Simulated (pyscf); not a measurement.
Routes from `[CH3][AlH2]` + `[NH3]`

Candidate steps break at most two bonds and form at most two. Each was searched with GFN2-xTB (tblite) first. Single points on ωB97X-D3(BJ)/def2-SVP structures (PySCF, gas phase). Energies: ωB97M-D3(BJ)/def2-TZVP, eV, from the separated reactants, singlet surface; ΔG‡ with ideal gas, 1 atm, RRHO with modes under 100 cm⁻¹ raised to 100, one conformer, R ln 2 for chiral ones without a mode under 150 cm⁻¹.

```
products                                 type   ΔE‡     ΔE  ΔG‡ 298 K  ΔG‡ 900 K  ν‡ (cm⁻¹)
----------------  ---------------------------  ----  -----  ---------  ---------  ---------
H₃C–AlH–NH₂ + H₂         four-centre exchange  0.06  -0.84       0.47       1.40      1297i
CH₄ + H₂N–AlH₂           four-centre exchange  0.19  -1.11       0.62       1.59      1534i
H₃C–NH₂ + AlH₃           four-centre exchange  3.87  +0.87       4.20       5.10      1157i
```

Row 1: On the reactant side the descent ends in an adduct with a Al–N contact, 1.33 eV under the separated species and 1.33 eV under the saddle at ωB97X-D3(BJ)/def2-TZVP. Row 2: On the reactant side the descent ends in an adduct with a Al–N contact, 1.30 eV under the separated species and 1.44 eV under the saddle at ωB97X-D3(BJ)/def2-TZVP. Row 3: On the reactant side the descent ends in an adduct with a Al–N contact, 1.33 eV under the separated species and 5.30 eV under the saddle at ωB97X-D3(BJ)/def2-TZVP. On the product side the descent ends in an adduct with a Al–N contact, 1.55 eV under the separated species and 4.66 eV under the saddle at ωB97X-D3(BJ)/def2-TZVP. 

Plain bond fissions and candidates not yet searched are not listed, and one of them may be faster. Each barrier is that of the saddle found; lower ones may exist. One closed-shell reference is unstable to symmetry breaking; treat the single-reference values with care.
